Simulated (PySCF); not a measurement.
propyne (C₃H₄), SMILES C#CC. Heavy atoms are numbered as in [CH3:1][C:2]#[CH:3]. Hydrogens are named by the atom that carries them.

Geometry: B3LYP-D3(BJ)/def2-TZVP.

Method: PBE0/def2-TZVPD (PySCF).

ESP charges are fitted to the potential on shells at 1.4 to 2.0 van der Waals radii. Atomic charges (e), one atom of each kind:

| atom | ESP fit | IAO | meta-Löwdin |
|---|---|---|---|
| C1 (CH3) | -0.64 | -0.45 | -0.35 |
| C2 | 0.38 | -0.02 | -0.02 |
| C3 (CH) | -0.70 | -0.27 | -0.24 |
| H on C1 | 0.20 | 0.18 | 0.15 |
| H on C3 | 0.37 | 0.20 | 0.17 |
